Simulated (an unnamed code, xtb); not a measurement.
Species: CS2, charge 0, multiplicity 3. This is an excited triplet: at this geometry the singlet lies 1.06 eV lower at RI-MP2/CBS(aug-cc-pV(T+d)Z,aug-cc-pV(Q+d)Z)+[CCSD(T)-MP2]/aug-cc-pV(T+d)Z. SMILES: [S]C#[S]

Atoms: C1, S2, S3. Bonds: C1-S2, C1-S3.

Optimised bond lengths (Å) and angles (degrees) at several levels: GFN2-xTB with xtb; HF/def2-TZVP with the unnamed code; PBE/def2-TZVP with the unnamed code.

| coordinate | GFN2-xTB | HF/def2-TZVP | PBE/def2-TZVP |
|---|---|---|---|
| C1-S2 | 1.627 | 1.613 | 1.634 |
| S2-C1-S3 | 128.2 | 126.2 | 125.3 |
